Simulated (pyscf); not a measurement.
# Addition across a multiple bond or ene-type step: `[NH]=[W]([F])([F])([F])[F]` + `[ClH]` → `[NH2][W]([F])([F])([F])([F])[Cl]`

Gas phase, singlet surface, charge 0. Bonds broken: Cl8–H9. Bonds formed: N1–H9, W2–Cl8. Optimised with ωB97X-D3(BJ)/def2-SVP in PySCF.

Transition state (Å):

```xyz
9

N      0.5633    -0.0720    -0.3037
W     -1.1688    -0.0830     0.1565
F     -1.3219    -1.9395     0.2226
F     -2.6577    -0.2303    -0.9410
F     -1.0865    -0.3038     1.9838
F     -1.6371     1.6448     0.6448
H      1.4017    -0.5370     0.0472
Cl    -0.6498     1.3930    -2.1699
H      0.4174     0.6957    -1.3989
```

One imaginary mode, 1351i cm⁻¹; descent along it reached the two sides named, in the forms told below.

| bond | change | reactant side (Å) | saddle | product side |
|---|---|---|---|---|
| Cl8–H9 | breaks | 1.282 | 1.490 | 2.6 |
| N1–H9 | forms | 2.391 | 1.345 | 1.016 |
| W2–Cl8 | forms | 4.1 | 2.8 | 2.292 |

Electronic energies relative to the separated reactants (kJ/mol):

```csv
level,barrier,reaction energy,reverse barrier
ωB97X-D3(BJ)/def2-TZVP,105.7,-80.0,185.7
PBE/def2-TZVP,86.9,-74.0,160.9
r²SCAN/def2-TZVP,86.5,-88.0,174.5
B3LYP-D3(BJ)/def2-TZVP,106.0,-70.4,176.4
PBE0-D3(BJ)/def2-TZVP,98.1,-74.2,172.3
M06-2X/def2-TZVP,118.1,-52.8,171.0
ωB97M-D3(BJ)/def2-TZVP,121.1,-54.8,176.0
HF/def2-TZVP,197.7,-21.8,219.6
```

With ωB97M-D3(BJ)/def2-TZVP energies and thermal terms (ideal gas, 1 atm, RRHO with modes under 100 cm⁻¹ raised to 100, one conformer, R ln 2 for chiral ones without a mode under 150 cm⁻¹), in kJ/mol:

```json
[
 {"T (K)": "298", "ΔH‡": "115.0", "ΔG‡": "155.7", "ΔH": "-40.5", "ΔG": "+2.0"},
 {"T (K)": "600", "ΔH‡": "115.4", "ΔG‡": "196.9", "ΔH": "-39.6", "ΔG": "+44.8"},
 {"T (K)": "900", "ΔH‡": "117.3", "ΔG‡": "237.3", "ΔH": "-37.3", "ΔG": "+86.5"},
 {"T (K)": "1200", "ΔH‡": "119.5", "ΔG‡": "277.0", "ΔH": "-34.6", "ΔG": "+127.3"}
]
```

On the product side the descent ends in the cis isomer (Cl next to NH2), 5.4 kJ/mol over the trans isomer and 180.3 kJ/mol under the saddle at ωB97X-D3(BJ). The trans isomer is the lowest minimum found, and the reaction energies and reverse barriers above refer to it. This is the saddle that the search found; another between the same sides may lie lower. Elements past Kr carry the def2 core potentials, without spin-orbit coupling.
